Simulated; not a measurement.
CH3FO2 (`OC(O)F`), charge 0, multiplicity 1.

Task: Give a relaxed structure at PBE0-D4/def2-TZVP. (Best estimate.)

Result: Computed: 
Cartesian coordinates in Å:
```
O -0.787 0.678 -0.593
C -0.079 0.013 0.387
O 1.030 -0.629 -0.092
F -0.964 -0.879 0.904
H -0.206 1.340 -0.980
H 0.258 0.669 1.197
H 0.747 -1.193 -0.823
```

Wall time of a run on this molecule: PBE0-D4/def2-TZVP vibrational analysis, 60 s. It ran on 2 threads of Arm Neoverse V1. Shared host; development build.
